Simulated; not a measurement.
How the bulk modulus of zinc-blende AgI (metastable phase) moves with the method

No measured value is used here.

```json
[
 {"level (code)": "LDA", "value (GPa)": "41.4", "cell (Å³/atom)": "31.97"},
 {"level (code)": "PBE", "value (GPa)": "26.0", "cell (Å³/atom)": "36.39"},
 {"level (code)": "PBE+SOC", "value (GPa)": "25.9", "cell (Å³/atom)": "36.41"},
 {"level (code)": "revPBE", "value (GPa)": "20.8", "cell (Å³/atom)": "38.39"},
 {"level (code)": "RPBE", "value (GPa)": "…", "cell (Å³/atom)": "39.17"},
 {"level (code)": "PBE0", "value (GPa)": "26.3", "cell (Å³/atom)": "36.16"},
 {"level (code)": "Hartree–Fock", "value (GPa)": "…", "cell (Å³/atom)": "45.12"}
]
```

Problem. What belongs in the gaps?

Solution. 
- RPBE, value (GPa): 19.4
- Hartree–Fock, value (GPa): 13.5

The structure is zinc blende at every level. revPBE, RPBE and Hartree–Fock bind it more weakly than PBE, with larger cells and lower bulk moduli. Each level is taken at its own relaxed cell. Cutoffs and k meshes differ between the levels. The program's density-functional and Hartree–Fock values are scalar-relativistic unless marked +SOC, with PAW data made under PBE.
